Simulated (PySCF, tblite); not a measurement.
Isomers of [C5H7N]+ (charge +1 and doublet state), one GFN2-xTB conformer each. Single-point energies are computed at B3LYP/pcH-1 (PySCF, gas phase, no added dispersion term), electronic only. GFN2-xTB treats the open shell by occupation alone, and not every SCF solution was tested for stability.

Task: Rank them by B3LYP/pcH-1 energy, lowest first (kcal/mol).
A. `CN1C=C[CH][CH+]1` [radical]
B. `[CH2:1]=[N:2][CH+:3][C:4]1[CH2:5][CH2:6]1` (charge +1 and doublet state) with N2–C3–C4–C5 180°

Result: A (0.0), B (48.1).

As drawn, the higher has a three-membered ring, which the lower lacks. GFN2-xTB itself gives, in the same order: 0.0, 42.3. Both levels put the same isomer lowest.

Task: What happens when harmonic zero-point energies from GFN2-xTB frequencies are added?

Result: 
```json
{"SMILES": "CN1C=C[CH][CH+]1", "ZPE (kcal/mol)": "66.1", "electronic (kcal/mol)": "0.0", "with ZPE (kcal/mol)": "0.0"}
{"SMILES": "C=N[CH+][C]1CC1", "ZPE (kcal/mol)": "63.6", "electronic (kcal/mol)": "48.1", "with ZPE (kcal/mol)": "45.6"}
```

The zero-point energies span 2.5 kcal/mol. The order is unchanged.

Wall-clock times with 13 atoms in the input: PySCF (2 runs), 34 s each. They ran on one thread of Arm Neoverse V1 or Arm Neoverse V2. The hosts were shared with other jobs, which can slow a run.
